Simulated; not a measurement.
Results of rVV10 (PAW) for pyrite PtSb2.

Input file:

Input:
```yaml
crystal:
  lattice:
    - [6.7150827143, 0.0, 0.0]
    - [0.0, 6.7150827143, 0.0]
    - [0.0, 0.0, 6.7150827143]
  atoms:
    - { symbol: Sb, position: [0.6245898647, 0.8754101353, 0.1245898647] }
    - { symbol: Sb, position: [0.1245898647, 0.6245898647, 0.8754101353] }
    - { symbol: Sb, position: [0.6245898647, 0.6245898647, 0.6245898647] }
    - { symbol: Sb, position: [0.3754101353, 0.3754101353, 0.3754101353] }
    - { symbol: Sb, position: [0.8754101353, 0.1245898647, 0.6245898647] }
    - { symbol: Sb, position: [0.8754101353, 0.3754101353, 0.1245898647] }
    - { symbol: Sb, position: [0.1245898647, 0.8754101353, 0.3754101353] }
    - { symbol: Sb, position: [0.3754101353, 0.1245898647, 0.8754101353] }
    - { symbol: Pt, position: [0.0, 0.5, 0.5] }
    - { symbol: Pt, position: [0.5, 0.0, 0.5] }
    - { symbol: Pt, position: [0.0, 0.0, 0.0] }
    - { symbol: Pt, position: [0.5, 0.5, 0.0] }
basis:
  ecutwfc: 520
  ecutrho_ratio: 4
  xc_grid: 2
kpoints:
  mp_grid: { grid: [6, 6, 6] }
hamiltonian:
  xc: { exchange: rpw86, correlation: pbe }
  dispersion: rvv10
  pseudopotentials: { kind: paw }
scf:
  occupations: { method: fermi_dirac, width: 0.01 }
output:
  forces: true
  stress: true
  eigenvalues: true
relax:
  f_tol: 0.004
  escape_saddle: false
  max_steps: 80
```

From the output:

```
WARN output.stress: scf.convergence.dr2_threshold = 1.6e-8 eV (the default of a walk held to its f_tol) is looser than the 1.2e-9 eV advised for a printed …
Relaxation: its limit of steps is 80 (relax.max_steps)
Crystal: 12 atoms, lattice volume = 302.799 Å³
Basis set: ecut = 520 eV, 8217 PW (Γ), exchange–correlation on 100×100×100 points (8 copies of the dense FFT grid, shifted against one another)
Bands: 116, of which v1, the nominal top of the filled ones, is band 96 counted from 1 (95 counted from 0)
Symmetry: 24 space group operations
Space group: Pa-3 (ITA 205), of the structure as read, at distance tolerance 6.7e-5 Å
k-points: 24 of 216
Functional: x = rpw86, c = pbe(β = 0.06672455060314922) + rvv10(b = 6.3, C = 0.0093)
SCF iter   1: F=—  HF=-102620.224052 eV  |F-HF|=—  |Δ(HF+E_count)|=         —  Δρ=1.13e-2  dr2=5.77e-1
SCF iter   2: F=—  HF=-102620.137787 eV  |F-HF|=—  |Δ(HF+E_count)|=   8.63e-2  Δρ=4.55e-3  dr2=1.06e-1
  ...
SCF 1 converged in 7 iterations: F = -102620.120538 eV  dr2 = 1.63e-7
Crystal: 12 atoms, lattice volume = 302.799 Å³
Initial density: handed on by an earlier stage of this run
  ...
Crystal: 12 atoms, lattice volume = 302.799 Å³
SCF iter   5: F=-102620.120850 eV  HF=-102620.120850 eV  |F-HF|=2.47e-10  |Δ(HF+E_count)|=   1.13e-8  Δρ=8.96e-7  dr2=1.91e-9
SCF iter   6: F=-102620.120850 eV  HF=-102620.120850 eV  |F-HF|=0.00e0  |Δ(HF+E_count)|=  6.55e-10  Δρ=2.03e-7  dr2=1.20e-10
SCF 3 converged in 6 iterations: F = -102620.120850 eV  dr2 = 1.20e-10
relax step   3: F+E_penalty+E_count = -102620.12085011 eV  Δ(F+E_penalty+E_count) = -3.121e-4 eV  max|allowed force component| = 4.114e-4 eV/Å  Δτ_max = 0.0026 Å  (6 SCF iters, accepted)
SCF converged after 6 iterations
Free energy (F): -102620.120850 eV
Internal energy: -102620.119812 eV  (E = F + TS)
E sigma→0 (E₀):  -102620.120331 eV
Fermi energy:    12.394924 eV
--- Forces (eV/Å), atoms counted from 1 ---
  atom   1  Sb    -0.00041144     0.00041144    -0.00041144
  atom   2  Sb    -0.00041144    -0.00041144     0.00041144
  atom   3  Sb    -0.00041144    -0.00041144    -0.00041144
  atom   4  Sb     0.00041144     0.00041144     0.00041144
  atom   5  Sb     0.00041144    -0.00041144    -0.00041144
  atom   6  Sb     0.00041144     0.00041144    -0.00041144
  atom   7  Sb    -0.00041144     0.00041144     0.00041144
  atom   8  Sb     0.00041144    -0.00041144     0.00041144
  atom   9  Pt    -0.00000000     0.00000000     0.00000000
  atom  10  Pt    -0.00000000     0.00000000    -0.00000000
  atom  11  Pt    -0.00000000     0.00000000    -0.00000000
  atom  12  Pt    -0.00000000     0.00000000    -0.00000000
--- Stress (GPa, compression-positive) ---
       -3.401445      -0.000000       0.000000
       -0.000000      -3.401445       0.000000
        0.000000       0.000000      -3.401445
  P = ⅓ Tr σ = -3.4014 GPa (-34.014 kbar)
```

The cell is one volume of an energy–volume scan, off the minimum.

The PAW data were made under PBE.

Note: the volume was set by the scan and held fixed. The negative pressure shows that the cell is stretched past this level's own minimum, so its size is not the level's prediction. Note: the gap of the solid is closed in this run. Note: the run finds no gap at this volume, although the solid has one.

Computing time: about 4 core-minutes (a rough figure).
